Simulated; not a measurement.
A run for the program: R-revPBE/def2-TZVPPD on C2H3N (SMILES CC#N) with ghost functions. Files ending in .json are basis or fitting sets from the Basis Set Exchange.

Input:
```yaml
crystal:
  periodic: [false, false, false]
  atoms:
    - {symbol: C, position_ang: [0.26675822, -0.84860920, 4.40908252]}
    - {symbol: C, position_ang: [0.26171059, -0.38812259, 3.03153117]}
    - {symbol: N, position_ang: [0.25803123, -0.02411345, 1.94358457]}
    - {symbol: H, position_ang: [-0.42718583, -1.68109459, 4.52621764]}
    - {symbol: H, position_ang: [1.26733008, -1.17983737, 4.68745030]}
    - {symbol: H, position_ang: [-0.03593447, -0.03916888, 5.07353538]}
basis:
  gaussian:
    orbitals: def2-TZVPPD.json
    ghost_atoms:
      - {symbol: Cl, position_ang: [0.24530721, 1.00910989, -1.14696121]}
      - {symbol: H, position_ang: [0.25030765, 0.59688010, 0.08579232]}
hamiltonian:
  xc: {name: revPBE}
scf: {lower_state_search: off}
```

The head of its log:

```
WARN dft: RAYON_NUM_THREADS=1 ignored (pool sized by the plan → 1); use --threads N
Functional definition: revPBE
these checks for a lower state are left out or cut short: stability, starts, cluster_reference, orbital_swaps, neighbouring_geometries, increment
integrals: 0.12 GiB planned
1079 factors; their error is unknown
mean field: 0.94 GiB planned
mean field evaluation 1: about -3605.0184 eV, gradient 6.0e1 eV
mean field evaluation 2: about -3594.0817 eV, gradient 8.7e1 eV
```

Predict the final total energy.

-132.7712 hartree.
